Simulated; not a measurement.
Input (PBE0/def2-TZVP):

Input:
```yaml
crystal:
  periodic: [false, false, false]
  atoms:
    - {symbol: O, position_ang: [1.06982681, -0.18778777, 0.05497058]}
    - {symbol: N, position_ang: [-0.00660330, 0.46114076, 0.01021508]}
    - {symbol: O, position_ang: [-1.06404892, -0.21571040, -0.06390877]}
basis:
  gaussian:
    orbitals: def2-TZVP
hamiltonian:
  xc: {name: PBE0}
total_charge: -1
```

End of the output:

```
integrals: 0.01 GiB planned
457 factors; their error is unknown
mean field: 0.20 GiB planned
mean field evaluation 1: about -5577.1512 eV, gradient 3.1e1 eV
mean field evaluation 2: about -5574.4013 eV, gradient 5.3e1 eV
mean field evaluation 4: about -5578.7889 eV, gradient 1.6e0 eV
mean field evaluation 8: about -5578.8110 eV, gradient 2.7e-2 eV
mean field evaluation 16: about -5578.8110 eV, gradient 4.0e-6 eV
mean field -5578.81098995 eV, -205.0175224269 hartree, gradient 4.0e-6 eV, S^2 0.000000; 0 other end points of the search recorded, 0 dependent functions left out
reference -5578.81100333 eV, -205.0175229186 hartree; 12, 12 occupied and 81, 81 virtual orbitals, 457 factors
Total energy: -5578.81100333 eV, -205.0175229186 hartree
```
